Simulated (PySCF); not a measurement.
Isomers of C6H9 (doublet state), one GFN2-xTB conformer each. Single-point energies are computed at B3LYP/pcH-1 (PySCF, gas phase, no added dispersion term), electronic only. GFN2-xTB treats the open shell by occupation alone, and not every SCF solution was tested for stability.

```json
{"SMILES": "CC(C)[C@@H]1[C]=C1", "GFN2-xTB relative energy (kJ/mol)": "253.8"}
{"SMILES": "[CH2]/C=C\\CC=C", "GFN2-xTB relative energy (kJ/mol)": "73.8"}
{"SMILES": "[CH2]C#CCCC", "GFN2-xTB relative energy (kJ/mol)": "79.2"}
{"SMILES": "[CH]=C=C(C)CC", "GFN2-xTB relative energy (kJ/mol)": "73.7"}
{"SMILES": "CC1=C[C@H](C)[CH]1", "GFN2-xTB relative energy (kJ/mol)": "50.6"}
{"SMILES": "CC=[C]/C=C\\C", "GFN2-xTB relative energy (kJ/mol)": "70.1"}
{"SMILES": "[CH]1CC=CCC1", "GFN2-xTB relative energy (kJ/mol)": "0.0"}
```

Conformers: `[CH3:1][CH:2]([CH3:3])[C@@H:4]1[C:5]=[CH:6]1` (doublet state) with C1–C2–C4–C5 -95°; `[CH2:1]/[CH:2]=[CH:3]\[CH2:4][CH:5]=[CH2:6]` (doublet state) with H–C1–C2–C3 180° and 0°, C2–C3–C4–C5 -90°, C3–C4–C5–C6 -113°; `[CH2:1][C:2]#[C:3][CH2:4][CH2:5][CH3:6]` (doublet state) with C3–C4–C5–C6 66°; `[CH:1]=[C:2]=[C:3]([CH3:4])[CH2:5][CH3:6]` (doublet state) with C2–C3–C5–C6 96°; `[CH:1]1[CH2:2][CH:3]=[CH:4][CH2:5][CH2:6]1` (doublet state) with C6–C1–C2–C3 25°, C1–C2–C3–C4 3°, C3–C4–C5–C6 -25°, C4–C5–C6–C1 49°.

Q: What does B3LYP/pcH-1 give for the same structures?

A: 
| SMILES | B3LYP/pcH-1 E (Eh) | B3LYP/pcH-1 (kJ/mol) | GFN2-xTB (kJ/mol) | point group |
| --- | --- | --- | --- | --- |
| [CH]1CC=CCC1 | -234.00328 | 0.0 | 0.0 | – |
| [CH2]/C=C\CC=C | -233.99472 | 22.5 | 73.8 | C1 |
| CC=[C]/C=C\C | -233.98712 | 42.4 | 70.1 | C1 |
| [CH2]C#CCCC | -233.97995 | 61.3 | 79.2 | C1 |
| CC1=C[C@H](C)[CH]1 | -233.97900 | 63.8 | 50.6 | – |
| [CH]=C=C(C)CC | -233.97896 | 63.8 | 73.7 | C1 |
| CC(C)[C@@H]1[C]=C1 | -233.90812 | 249.9 | 253.8 | – |

Both levels put the same isomer lowest; measured from each level's own lowest isomer, the values differ by up to 51.3 kJ/mol ([CH2]/C=C\CC=C: 73.8 against 22.5). As drawn, the highest has a three-membered ring, which the lowest lacks. Neighbours under 21 kJ/mol apart ([CH2]/C=C\CC=C and CC=[C]/C=C\C; CC=[C]/C=C\C and [CH2]C#CCCC; [CH2]C#CCCC and CC1=C[C@H](C)[CH]1; CC1=C[C@H](C)[CH]1 and [CH]=C=C(C)CC) can change places with a better method, another conformer or zero-point energy.

Run times: 7 timed runs behind this (inputs of 15 atoms) needed 35 to 94 s of wall time each (median 78 s), on one thread of various AMD EPYC and Intel Xeon processors (where recorded). Some hosts were shared with other jobs.
